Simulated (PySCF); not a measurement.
**AlH (SMILES [AlH]) at BCCD(T)/def2-SVP**

What is the energy change on altering one bond length of AlH at BCCD(T)/def2-SVP? 

The calculation is run with PySCF 2.14.0.

10 further runs of the same task are left out: 10 set aside as unsound or not needed.

### Step 1. The system as given

AlH: 2 atoms, total charge 0, spin state singlet. SMILES: `[AlH]`. Geometry: relaxed at PBE0-D4/def2-TZVP.

Bond lengths: Al1–H2 1.665 Å.

### Step 2. The energy at BCCD(T)/def2-SVP

geometry.xyz

```xyz
2

Al     0.000000     0.000000    -0.025640
H      0.000000     0.000000     1.639110
```

input.py

```python
from pyscf import gto, scf, cc
from pyscf.cc.bccd import bccd_kernel_

mol = gto.Mole()
mol.atom = 'geometry.xyz'
mol.verbose = 4
mol.basis = 'def2-svp'
mol.max_memory = 1860
mol.build()

myscf = scf.RHF(mol)
myscf.conv_tol = 1e-10
myscf.kernel()
if not myscf.converged:
    myscf = myscf.newton().run(myscf.mo_coeff, myscf.mo_occ)

mycc = cc.CCSD(myscf, frozen=5).run()
mycc = bccd_kernel_(mycc, diis=True)
e_t = mycc.ccsd_t()
e_tot = mycc.e_tot + e_t
print(f'total energy: {e_tot:.8f} hartree')
```

Command:

```sh
$ OMP_NUM_THREADS=1 python input.py
```

Log:

```text
PySCF version 2.14.0

[INPUT] num. atoms = 2
[INPUT] num. electrons = 14
[INPUT] charge = 0
[INPUT] spin (= nelec alpha-beta = 2S) = 0
[INPUT] symmetry False subgroup None
[INPUT] Mole.unit = angstrom
[INPUT] Symbol           X                Y                Z      unit          X                Y                Z       unit  Magmom
[INPUT]  1 Al     0.000000000000   0.000000000000  -0.025640000000 AA    0.000000000000   0.000000000000  -0.048452577834 Bohr   0.0
[INPUT]  2 H      0.000000000000   0.000000000000   1.639110000000 AA    0.000000000000   0.000000000000   3.097468988036 Bohr   0.0

nuclear repulsion = 4.13233442977024
number of shells = 11
number of NR pGTOs = 43
number of NR cGTOs = 23
basis = def2-svp
ecp = {}

[... 35 lines left out ...]
converged SCF energy = -242.372850940188
[... 12 lines left out ...]
Init t2, MP2 energy = -242.422853146731  E_corr(MP2) -0.0500022065425782
[... 10 lines left out ...]
CCSD converged
[... 24 lines left out ...]
CCSD converged
[... 22 lines left out ...]
CCSD converged
[... 3 lines left out ...]
******** <class 'pyscf.cc.ccsd.CCSD'> ********
CC2 = 0
CCSD nocc = 2, nmo = 18
frozen orbitals 5
max_cycle = 50
direct = 0
conv_tol = 1e-07
conv_tol_normt = 1e-05
diis_space = 6
diis_start_cycle = 0
diis_start_energy_diff = 1e+09
Init E_corr(CCSD) = -0.0712467016811796
cycle = 1  E_corr(CCSD) = -0.0712487872928676  dE = -2.08561169e-06  norm(t1,t2) = 6.95026e-05
cycle = 2  E_corr(CCSD) = -0.0712483475905266  dE = 4.39702341e-07  norm(t1,t2) = 1.37655e-05
cycle = 3  E_corr(CCSD) = -0.0712481422418808  dE = 2.05348646e-07  norm(t1,t2) = 4.91553e-06
cycle = 4  E_corr(CCSD) = -0.0712480914285923  dE = 5.08132886e-08  norm(t1,t2) = 9.52944e-07
CCSD converged
E(CCSD) = -242.4432540492422  E_corr = -0.07124809142859226
BCC iter:    2  E:    -242.443254049242  dE:    7.010e-08  |t1|:    2.132e-06
CCSD(T) correction = -0.000961141414118921
total energy: -242.44421519 hartree
```

It took 0.84 s on 1 thread of Arm Neoverse V2, shared host; peak memory 0.1 GiB.

### Step 3. The distorted shape at the same level

mol.xyz

```xyz
2

Al     0.000000     0.000000    -1.357490
H      0.000000     0.000000     1.639110
```

run.py

```python
from pyscf import gto, cc
from pyscf.cc.bccd import bccd_kernel_

molecule = gto.M(
    atom='mol.xyz',
    verbose=3,
    max_memory=1860,
    basis='def2-svp',
)

myscf = molecule.RHF()
myscf.conv_tol = 1e-10
myscf.kernel()
if not myscf.converged:
    myscf = myscf.newton().run(myscf.mo_coeff, myscf.mo_occ)

mycc = cc.CCSD(myscf, frozen=5).run()
mycc = bccd_kernel_(mycc, diis=True)
e_t = mycc.ccsd_t()
etot = mycc.e_tot + e_t
print('Final energy', etot)
```

Command:

```sh
$ OMP_NUM_THREADS=1 python run.py
```

Log:

```text
converged SCF energy = -242.27568848548
E(CCSD) = -242.3600207530639  E_corr = -0.08433226758350067
BCCD loop starts.

******** <class 'pyscf.cc.ccsd.CCSD'> ********
CC2 = 0
CCSD nocc = 2, nmo = 18
frozen orbitals 5
max_cycle = 50
direct = 0
conv_tol = 1e-07
conv_tol_normt = 1e-05
diis_space = 6
diis_start_cycle = 0
diis_start_energy_diff = 1e+09
Init E_corr(CCSD) = -0.0803518353346318
cycle = 1  E_corr(CCSD) = -0.100582439041179  dE = -0.0202306037  norm(t1,t2) = 0.167583
cycle = 2  E_corr(CCSD) = -0.0953004984674662  dE = 0.00528194057  norm(t1,t2) = 0.0479046
cycle = 3  E_corr(CCSD) = -0.096576687636496  dE = -0.00127618917  norm(t1,t2) = 0.0248526
cycle = 4  E_corr(CCSD) = -0.0960399016959455  dE = 0.000536785941  norm(t1,t2) = 0.00909838
cycle = 5  E_corr(CCSD) = -0.0956885044187142  dE = 0.000351397277  norm(t1,t2) = 0.00270952
cycle = 6  E_corr(CCSD) = -0.0956483661281743  dE = 4.01382905e-05  norm(t1,t2) = 0.000508422
cycle = 7  E_corr(CCSD) = -0.095642854360165  dE = 5.51176801e-06  norm(t1,t2) = 0.000179182
cycle = 8  E_corr(CCSD) = -0.0956417435944839  dE = 1.11076568e-06  norm(t1,t2) = 6.11241e-05
cycle = 9  E_corr(CCSD) = -0.0956428263715805  dE = -1.0827771e-06  norm(t1,t2) = 2.11516e-05
cycle = 10  E_corr(CCSD) = -0.0956429930150151  dE = -1.66643435e-07  norm(t1,t2) = 4.7455e-06
cycle = 11  E_corr(CCSD) = -0.0956430140181843  dE = -2.10031691e-08  norm(t1,t2) = 1.49579e-06
CCSD converged
E(CCSD) = -242.3595776407137  E_corr = -0.09564301401818426
BCC iter:    0  E:    -242.359577640714  dE:    4.431e-04  |t1|:    3.967e-02

******** <class 'pyscf.cc.ccsd.CCSD'> ********
CC2 = 0
CCSD nocc = 2, nmo = 18
frozen orbitals 5
max_cycle = 50
direct = 0
conv_tol = 1e-07
conv_tol_normt = 1e-05
diis_space = 6
diis_start_cycle = 0
diis_start_energy_diff = 1e+09
Init E_corr(CCSD) = -0.0938563125771979
cycle = 1  E_corr(CCSD) = -0.0918701961461829  dE = 0.00198611643  norm(t1,t2) = 0.0434864
cycle = 2  E_corr(CCSD) = -0.092747238477708  dE = -0.000877042332  norm(t1,t2) = 0.011713
cycle = 3  E_corr(CCSD) = -0.0924928916247185  dE = 0.000254346853  norm(t1,t2) = 0.00601721
cycle = 4  E_corr(CCSD) = -0.0925803000230481  dE = -8.74083983e-05  norm(t1,t2) = 0.0021225
cycle = 5  E_corr(CCSD) = -0.092632755194041  dE = -5.2455171e-05  norm(t1,t2) = 0.000601
cycle = 6  E_corr(CCSD) = -0.0926729590489213  dE = -4.02038549e-05  norm(t1,t2) = 0.000266655
cycle = 7  E_corr(CCSD) = -0.0926773675046452  dE = -4.40845572e-06  norm(t1,t2) = 6.47563e-05
cycle = 8  E_corr(CCSD) = -0.0926765512950471  dE = 8.16209598e-07  norm(t1,t2) = 2.47228e-05
cycle = 9  E_corr(CCSD) = -0.0926764694373714  dE = 8.18576757e-08  norm(t1,t2) = 7.43036e-06
CCSD converged
E(CCSD) = -242.3596803896586  E_corr = -0.09267646943737136
BCC iter:    1  E:    -242.359680389659  dE:   -1.027e-04  |t1|:    3.755e-03

******** <class 'pyscf.cc.ccsd.CCSD'> ********
CC2 = 0
CCSD nocc = 2, nmo = 18
frozen orbitals 5
max_cycle = 50
direct = 0
conv_tol = 1e-07
conv_tol_normt = 1e-05
diis_space = 6
diis_start_cycle = 0
diis_start_energy_diff = 1e+09
Init E_corr(CCSD) = -0.0927463157487542
cycle = 1  E_corr(CCSD) = -0.0929498413093594  dE = -0.000203525561  norm(t1,t2) = 0.00386442
cycle = 2  E_corr(CCSD) = -0.0928642517139429  dE = 8.55895954e-05  norm(t1,t2) = 0.00112412
cycle = 3  E_corr(CCSD) = -0.0928927844998057  dE = -2.85327859e-05  norm(t1,t2) = 0.000564248
cycle = 4  E_corr(CCSD) = -0.0928898419838758  dE = 2.94251593e-06  norm(t1,t2) = 0.000185189
cycle = 5  E_corr(CCSD) = -0.0928838574689961  dE = 5.98451488e-06  norm(t1,t2) = 5.65145e-05
cycle = 6  E_corr(CCSD) = -0.092880335847266  dE = 3.52162173e-06  norm(t1,t2) = 2.13074e-05
cycle = 7  E_corr(CCSD) = -0.0928799125301357  dE = 4.2331713e-07  norm(t1,t2) = 4.15298e-06
cycle = 8  E_corr(CCSD) = -0.0928799414128727  dE = -2.8882737e-08  norm(t1,t2) = 1.49397e-06
CCSD converged
E(CCSD) = -242.3596729234447  E_corr = -0.09287994141287267
BCC iter:    2  E:    -242.359672923445  dE:    7.466e-06  |t1|:    6.268e-05

******** <class 'pyscf.cc.ccsd.CCSD'> ********
CC2 = 0
CCSD nocc = 2, nmo = 18
frozen orbitals 5
max_cycle = 50
direct = 0
conv_tol = 1e-07
conv_tol_normt = 1e-05
diis_space = 6
diis_start_cycle = 0
diis_start_energy_diff = 1e+09
Init E_corr(CCSD) = -0.0928833460404192
cycle = 1  E_corr(CCSD) = -0.0928881224009235  dE = -4.7763605e-06  norm(t1,t2) = 5.21858e-05
cycle = 2  E_corr(CCSD) = -0.0928869179724637  dE = 1.20442846e-06  norm(t1,t2) = 1.07874e-05
cycle = 3  E_corr(CCSD) = -0.0928869156521373  dE = 2.32032633e-09  norm(t1,t2) = 5.12564e-06
CCSD converged
E(CCSD) = -242.3596731643795  E_corr = -0.09288691565213732
BCC iter:    3  E:    -242.359673164380  dE:   -2.409e-07  |t1|:    4.918e-06
CCSD(T) correction = -0.00291472659508063
Final energy -242.3625878909746
```

It took 0.98 s on 1 thread of Arm Neoverse V2, shared host; peak memory 0.12 GiB.

### Step 4. What came out

At BCCD(T)/def2-SVP, 5 core orbitals frozen:

```
                                                          quantity          value
                                         first shape: total energy  -242.44422 Eh
          first shape: correlation energy (5 core orbitals frozen)      -71.4 mEh
                                       first shape: (T) correction      -0.96 mEh
                                     distorted shape: total energy  -242.36259 Eh
      distorted shape: correlation energy (5 core orbitals frozen)      -86.9 mEh
                                   distorted shape: (T) correction      -2.91 mEh
energy change with the Al1–H2 bond stretched from 1.665 to 2.997 Å       2.221 eV
```

What this shows: With the Al1–H2 bond stretched from 1.665 to 2.997 Å the energy rises by 2.22 eV (214 kJ/mol). The first shape isn't relaxed at this level, so the change isn't measured from a minimum. A restricted reference can't describe the breaking bond well at this length. The triples (first shape) make up 1.3 % of the correlation energy. The triples (distorted shape) make up 3.4 % of the correlation energy.
